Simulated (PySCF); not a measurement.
**C₅H₇N: full NMR table**

- Formula: C5H7N
- SMILES: C=CC(=N)C=C
- Point group of the computed structure: C1
- Degrees of unsaturation: 3
- Carbon signals: 5
- Proton signals: 7

Atoms are numbered as in `[CH2:1]=[CH:2][C:3](=[NH:4])[CH:5]=[CH2:6]`. Each H is labelled by its parent atom. Ha(C1), Ha(C6) are cis to C3; Hb(C1), Hb(C6) are trans to C3.

[PySCF 2.14.0 with density-fitted response routines: PBE0-D3(BJ)/def2-SVP structure; shielding tensors at PBE0/pcSseg-1 (GIAO); J couplings at B3LYP/pcJ-1 (spin–dipole term only in couplings to heteroatoms); a single conformation; relativity neglected; no solvent model]

Referencing at the same level of theory: ¹H, ¹³C against TMS; NH3 for ¹⁵N.

```tsv
carbon	δC, type	δH (multiplicity, J in Hz)	HMBC from (abs. J ≥ 3 Hz)	span of the C tensor (ppm)
C1	127.7, CH2	Hb(C1) 5.69 (d, 12.0); Ha(C1) 5.97 (d, 18.8)	–	232
C2	145.4, CH	6.27 (dd, 18.8, 12.0)	–	223
C3	172.3, C	–	Ha(C6), H(C2), H(C5), Ha(C1), Hb(C6), Hb(C1)	234
C5	141.6, CH	6.25 (dd, 18.2, 11.4)	Ha(C6)	215
C6	133.0, CH2	Ha(C6) 7.27 (dd, 18.2, 2.9); Hb(C6) 5.81 (dd, 11.4, 2.9)	–	241
```

Other nuclei:
| atoms | nucleus | environment | δ (ppm) | σ (ppm) |
| --- | --- | --- | --- | --- |
| H(N4) | ¹H | hydrogen on an imine nitrogen | 10.36 | 20.90 |
| N4 | ¹⁵N | imine nitrogen | 325.1 | -59.5 |

Selected couplings (Hz, signed; the shortest-range and largest first, 30 at most; isotopes ¹³C, ¹H, ¹⁵N): ¹J(C1,Hb(C1)) 173.7, ¹J(C6,Ha(C6)) 172.9, ¹J(C6,Hb(C6)) 169.1, ¹J(C1,Ha(C1)) 163.7, ¹J(C2,H(C2)) 163.1, ¹J(C5,H(C5)) 162.5, ¹J(C1,C2) 77.5, ¹J(C5,C6) 76.8, ¹J(C3,C5) 64.7, ¹J(C2,C3) 52.1, ¹J(C3,N4) -4.8, ²J(C2,C5) 11.7, ²J(N4,C5) -8.9, ²J(C2,N4) 3.4, ²J(Ha(C6),Hb(C6)) 2.9, ²J(C3,C6) -1.1, ³J(Ha(C1),H(C2)) 18.8, ³J(H(C5),Ha(C6)) 18.2, ³J(Hb(C1),H(C2)) 12.0, ³J(H(C5),Hb(C6)) 11.4, ³J(N4,C6) -7.1, ³J(N4,H(C5)) -3.9, ³J(C1,C5) 3.3, ³J(C2,C6) 3.2, ³J(C1,N4) -1.7, ⁴J(N4,Ha(C6)) 1.1.

1. Carbon types of the structure: 1 × C, 2 × CH, 2 × CH2, leaving 1 H on heteroatoms.
2. δC 172.3: C=N carbon.
3. δC 145.4, 141.6: alkene CH; as expected for a trigonal carbon in a double bond.
4. δC 133.0, 127.7: terminal =CH2 carbon; an sp2 carbon of a C=C bond.
5. δH 10.36: hydrogen on an imine nitrogen; labile proton, position sensitive to the medium.
6. δH 7.27, 5.97, 5.81, 5.69: hydrogen on a terminal =CH2 carbon; olefinic region.
7. The protons at 5.97 and 6.27 share a coupling of 18.8 Hz (vicinal, trans across C=C).
8. The protons at 6.25 and 7.27 share a coupling of 18.2 Hz (vicinal, trans across C=C).
9. The protons at 5.69 and 6.27 share a coupling of 12.0 Hz (vicinal, cis across C=C).
10. The protons at 6.25 and 5.81 share a coupling of 11.4 Hz (vicinal, cis across C=C).

OH/NH shifts are gas-phase values; hydrogen bonding in solution moves them, usually downfield. Splittings below 1 Hz are ignored in the labels, and close J values are merged. Unscaled 3J(H,H) at this level run about 10 % above measured values. Shifts are as computed. Against solution values, carbons near 30 ppm lie about +2 ppm off and those near 130 ppm about +5 ppm. Of 1211 compounds with measured shifts, 218 miss one by over three times the rms of a fit or turn the order of signals round; such compounds aren't used in these exercises. Experimental scales use liquid or dissolved standards, which lie at an offset from isolated NH3 (liquid NH3: subtract about 20 ppm). Unscaled 15N shifts of sp2 nitrogen come out 20 to 40 ppm too high even then.

Wall time of the runs with 13 atoms in the input: PBE0/pcSseg-1 NMR shielding, 12 s; B3LYP/pcJ-1 indirect spin-spin coupling, 30 s. They ran on one thread of Intel Xeon Platinum 8375C. This isn't a like-for-like benchmark. The hosts were shared, so the times are rough.
